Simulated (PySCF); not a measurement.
1,1-difluoro-2-chlorocyclopropane, C₃H₃ClF₂.
Cartesian coordinates in Å at the GFN2-xTB level; atoms count from 1:
```
atom  x, y, z in Å
F1    -1.169   -0.207    1.510
C2    -0.751   -0.264    0.238
F3    -1.700   -0.877   -0.496
C4     0.040    0.850   -0.351
C5     0.684   -0.498   -0.103
Cl6    1.865   -0.660    1.182
H7     0.302    1.660    0.312
H8    -0.160    1.141   -1.371
H9     0.903   -1.139   -0.946
```

Probes without a nucleus sit at each ring's centroid and 1 Å off its mean plane on both sides; NICS is minus the shielding there, NICSzz its component along the normal. Level: GIAO PBE0/pcSseg-1 (PySCF, non-relativistic, gas phase) on the GFN2-xTB geometry, one conformer.

Ring bond lengths (Å), with Mayer bond orders in brackets: C2–C4 1.489 (0.97), C4–C5 1.514 (0.86), C5–C2 1.494 (0.90).

Task: What do the NICS probes read (ppm)?

Result: 
| ring | type | NICS(0) | NICS(1), two faces | NICS(1)zz, two faces | rms pucker (Å) | centre to ring atoms, mean (Å) |
| --- | --- | --- | --- | --- | --- | --- |
| C2–C4–C5 | 3-membered carbocycle; formal bonds all single | -32.3 | -6.3 / -7.2 | -10.7 / -15.8 | 0.00 | 0.87 |

Task: What do they say, and how far can they be read as aromaticity?

Result: 
- C2–C4–C5: mean NICS(1)zz -13.3 ppm, shielded. C2, C4, C5 have four or more neighbours, and the NICS criterion for π rings isn't applied. The two faces differ by 5.1 ppm, so no symmetry operation interchanges them. NICS(0) lies 26 ppm below the mean NICS(1).

Task: What is the mean of the two in-plane components of NICS at the second NICS(1) probe listed for ring C2–C4–C5, 1 Å off the ring?

Result: The isotropic value is a third of the trace: (3 × -7.2 − (-15.8))/2 = -2.9 ppm.

Task: Give the inner angles of the rings and the Hirshfeld charges of the ring atoms.

Result: 
- C2–C4–C5: C2 61.0° (+0.165 e), C4 59.6° (-0.100 e), C5 59.3° (-0.031 e); sum 180.0° against 180° for a flat convex ring.

Task: What are the shieldings of the ring atoms and their hydrogens in the same run (means over atoms taken as equivalent)?

Result: 
| atoms | environment | σ isotropic (ppm) | principal values of the symmetric part, first atom (ppm) |
| --- | --- | --- | --- |
| C2 | CF2 carbon | 70.5 | 40.8, 54.5, 116.3 |
| C4 | three-membered-ring carbon | 163.6 | 139.9, 155.6, 195.3 |
| C5 | sp3 C–Cl carbon | 146.0 | 112.8, 128.8, 196.3 |
| H7 | methylene hydrogen | 30.35 | 25.6, 28.6, 36.9 |
| H8 | methylene hydrogen | 29.98 | 25.3, 26.6, 38.0 |
| H9 | methine hydrogen | 28.30 | 21.3, 27.6, 35.9 |

Run time: the PBE0/pcSseg-1 NMR shielding run behind this (9 atoms in its input) took 9.9 s of wall time on one thread (processor not recorded).
